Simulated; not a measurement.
Start from `CO/C(C)=C\F` and change one atom or group (the configuration at the double bond changes too) to get `C/C(F)=C\F`.

PBE0-D4/def2-TZVP geometries, multiplicity 1. Each molecule was computed in one conformer, which needn't be the lowest.

```csv
property,`CO/C(C)=C\F`
HOMO energy (PBE0/def2-TZVPP) / eV,-6.33
size of the dipole moment (ωB97M-V/def2-TZVPP) / D,0.67
HOMO–LUMO gap (PBE0/def2-TZVPP) / eV,7.50
LUMO energy (B3LYP/def2-TZVPP) / eV,0.88
HOMO–LUMO gap (ωB97M-V/def2-TZVPP) / eV,11.47
size of the dipole moment (PBE/def2-TZVPP) / D,0.61
```

(1) What does the change do to each property? (Estimate.)

Results:

(1) The program gave:
| property | `C/C(F)=C\F` | shift |
| --- | --- | --- |
| HOMO energy (PBE0/def2-TZVPP) / eV | -7.13 | -0.80 |
| size of the dipole moment (ωB97M-V/def2-TZVPP) / D | 0.70 | 0.03 |
| HOMO–LUMO gap (PBE0/def2-TZVPP) / eV | 7.70 | 0.20 |
| LUMO energy (B3LYP/def2-TZVPP) / eV | 0.27 | -0.61 |
| HOMO–LUMO gap (ωB97M-V/def2-TZVPP) / eV | 12.11 | 0.64 |
| size of the dipole moment (PBE/def2-TZVPP) / D | 0.69 | 0.08 |

With PBE0 the HOMO falls by 0.80 eV and the LUMO falls by 0.61 eV, so the gap widens by about 0.19 eV. PBE moves the HOMO by -0.75 eV and ωB97M-V by -0.82 eV. Dipoles are sizes alone; their direction can turn.

B3LYP here is the variant with VWN-RPA as its local correlation; programs differ in this.

Positive LUMOs are unbound, so they and the gaps depend on the basis.

Wall times of runs on species here (9 to 13 atoms): PBE0-D4/def2-TZVPP single point (2 runs), 2.6 to 3.3 s each on 2 to 4 threads; B97M-V/def2-TZVPP single point, 6.5 s on 2 threads; PBE0-D4/def2-TZVP relaxation (2 runs), 16 to 31 s each on 2 to 4 threads; PBE0-D4/def2-TZVP vibrational analysis, 1.8 min on 2 threads. The processor was Intel Xeon Platinum 8259CL (where recorded). Some hosts were shared with other jobs. The program was a development build.
